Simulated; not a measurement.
Reaction: BN2H4F (SMILES NB(N)F) → BNH2F (SMILES [B](N)F, doublet) + NH2 (SMILES [NH2], doublet) (the B-N bond breaks)
Each species at its own B3LYP-D3(BJ)/def2-TZVP minimum, one conformer.

Property: bond dissociation energy (0 K, harmonic B3LYP-D3(BJ) zero-point energies), in kcal/mol. UHF or UKS for unpaired electrons; spin-orbit terms are left out. CBS(X,Y): correlation extrapolated as X^-3, Hartree-Fock from the larger set. A bracket is a step between two methods taken in the basis named. Functionals run without relativity, which enters their misses. Double hybrids freeze cores in their MP2 part. 'core' is core correlation in cc-pwCVTZ, 'X2C' scalar relativity in cc-pVTZ-DK, both at CCSD(T).

CCSD(T)/CBS(cc-pVTZ,cc-pVQZ) + [CCSDT(Q) - CCSD(T)]/cc-pVDZ + core + X2C gives 129.5 kcal/mol.

Problem. What does PBE/def2-TZVPD give here, and how do the other levels compare?

Solution. PBE gives 123.8 kcal/mol, 5.7 kcal/mol below it. Differences of the others: r2SCAN/def2-TZVPD -8.6; B3LYP/def2-TZVPD -7.2; PBE0/def2-TZVPD -5.2; wB97M-V/def2-TZVPD 0.8; B2PLYP/def2-TZVPD -4.2; CCSD(T)/CBS(cc-pVTZ,cc-pVQZ) + core + X2C 0.1 kcal/mol. Nearer than PBE: PBE0/def2-TZVPD, wB97M-V/def2-TZVPD, B2PLYP/def2-TZVPD, CCSD(T)/CBS(cc-pVTZ,cc-pVQZ) + core + X2C.
